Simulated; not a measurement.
Molecule: C$_{2}$H$_{9}$Si$_{2}$, net charge 0, doublet state. It need not be the lowest isomer of its formula. 
Coordinates optimised at B3LYP-D3(BJ)/def2-TZVP:
```
Si
C 1 1.8886
H 2 1.0907 1 111.38
H 2 1.0920 3 108.13 1 122.04
H 2 1.0945 3 108.04 4 116.41
C 1 1.8886 2 110.35 3 179.98
H 6 1.0907 1 111.38 2 -179.98
H 6 1.0920 7 108.13 1 -122.04
H 6 1.0945 7 108.04 8 -116.41
Si 1 2.3385 2 112.57 3 -53.33
H 10 1.4845 1 109.88 2 57.61
H 10 1.4845 11 108.47 1 -120.14
H 10 1.4902 11 107.60 12 -116.12
```
Charge 0, spin multiplicity 2.


Wanted: enthalpy of formation at 298 K (from the atomisation energy, B3LYP-D3(BJ)/def2-TZVP harmonic zero-point and thermal terms from the program, and the atoms' enthalpies of formation in the G2/97 table, which holds older values for B and Si; no spin-orbit terms, and no core term in the frozen-core levels), in kJ/mol. Correlated levels leave the core frozen unless marked. Open shells are spin-unrestricted. No spin-orbit coupling. No relativistic terms. The coupled-cluster limit lacks core correlation, which all-electron functionals hold. CBS marks a two-point X^-3 extrapolation of the correlation energy; Hartree-Fock from the larger set. The bracket is a focal-point correction in the basis named.

```json
[
 {"level": "HF/STO-3G", "program": "unnamed code", "enthalpy of formation at 298 K (kJ/mol)": "-26.9"},
 {"level": "HF/cc-pV(T+d)Z", "program": "unnamed code", "enthalpy of formation at 298 K (kJ/mol)": "1123.3"},
 {"level": "HF/cc-pV(Q+d)Z", "program": "unnamed code", "enthalpy of formation at 298 K (kJ/mol)": "1116.0"},
 {"level": "r2SCAN/def2-TZVPD", "program": "unnamed code", "enthalpy of formation at 298 K (kJ/mol)": "96.1"},
 {"level": "PBE0-D3(BJ)/def2-TZVP", "program": "unnamed code + dftd3", "enthalpy of formation at 298 K (kJ/mol)": "105.5"},
 {"level": "PBE0-D4/def2-TZVPD", "program": "unnamed code + dftd4", "enthalpy of formation at 298 K (kJ/mol)": "106.6"},
 {"level": "HSE06/def2-TZVPD", "program": "unnamed code", "enthalpy of formation at 298 K (kJ/mol)": "126.5"},
 {"level": "LC-wPBE-D3(BJ)/def2-TZVPD", "program": "unnamed code + dftd3", "enthalpy of formation at 298 K (kJ/mol)": "102.7"},
 {"level": "MP2/CBS(cc-pV(T+d)Z,cc-pV(Q+d)Z)", "program": "unnamed code", "enthalpy of formation at 298 K (kJ/mol)": "112.5"},
 {"level": "RI-MP2/aug-cc-pV(T+d)Z", "program": "unnamed code", "enthalpy of formation at 298 K (kJ/mol)": "196.3"},
 {"level": "SCS-MP2/aug-cc-pV(D+d)Z", "program": "unnamed code", "enthalpy of formation at 298 K (kJ/mol)": "384.1"},
 {"level": "CCSD/6-31G", "program": "unnamed code", "enthalpy of formation at 298 K (kJ/mol)": "828.6"},
 {"level": "CCSD/aug-cc-pV(D+d)Z", "program": "unnamed code", "enthalpy of formation at 298 K (kJ/mol)": "423.9"},
 {"level": "CCSD/cc-pV(T+d)Z", "program": "unnamed code", "enthalpy of formation at 298 K (kJ/mol)": "250.2"},
 {"level": "CCSD/CBS(cc-pV(T+d)Z,cc-pV(Q+d)Z)", "program": "unnamed code", "enthalpy of formation at 298 K (kJ/mol)": "151.8"},
 {"level": "CCSD(T)/aug-cc-pV(D+d)Z", "program": "unnamed code", "enthalpy of formation at 298 K (kJ/mol)": "389.0"},
 {"level": "CCSD(T)/cc-pV(D+d)Z", "program": "unnamed code", "enthalpy of formation at 298 K (kJ/mol)": "428.5"},
 {"level": "CCSD(T)/aug-cc-pV(T+d)Z", "program": "unnamed code", "enthalpy of formation at 298 K (kJ/mol)": "186.7"},
 {"level": "CCSD(T)/cc-pwCVTZ", "program": "unnamed code", "enthalpy of formation at 298 K (kJ/mol)": "203.9"},
 {"level": "RI-MP2/CBS(aug-cc-pV(T+d)Z,aug-cc-pV(Q+d)Z)+[CCSD(T)-MP2]/aug-cc-pV(D+d)Z", "program": "unnamed code", "enthalpy of formation at 298 K (kJ/mol)": "111.1"},
 {"level": "CCSD(T)/CBS(cc-pV(T+d)Z,cc-pV(Q+d)Z)", "program": "unnamed code", "enthalpy of formation at 298 K (kJ/mol)": "104.9"}
]
```
